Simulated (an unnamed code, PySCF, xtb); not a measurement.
Lewis adducts of Zr(F)4. All species are isolated molecules in the gas phase. One relaxed conformer stands for each flexible species; it need not be the lowest. Strings in code marks are SMILES.

Quantity: electronic binding energy of the ligand (relaxed singlet parts, no counterpoise or zero-point term), in kcal/mol.

Level 1: PBE-D3(BJ)/def2-TZVP // BP86-D3(BJ)/def2-SVP (PySCF)
Level 2: frozen-core MP2/def2-TZVPP // BP86-D3(BJ)/def2-SVP (unnamed code)
Level 3: HF/def2-TZVPP // BP86-D3(BJ)/def2-SVP (unnamed code)
Level 4: GFN2-xTB (xtb)

```
species                 level 2  level 3  level 4
----------------------  -------  -------  -------
CH3CN: [Zr(F)4(CH3CN)]     19.8     16.6     42.9
H2O: [Zr(F)4(H2O)]         19.8     17.4     42.9
CH3OH: [Zr(F)4(CH3OH)]     23.0     19.5     48.8
```

What does level 1 give for each?


- CH3CN: [Zr(F)4(CH3CN)]: 16.6
- H2O: [Zr(F)4(H2O)]: 17.3
- CH3OH: [Zr(F)4(CH3OH)]: 18.7
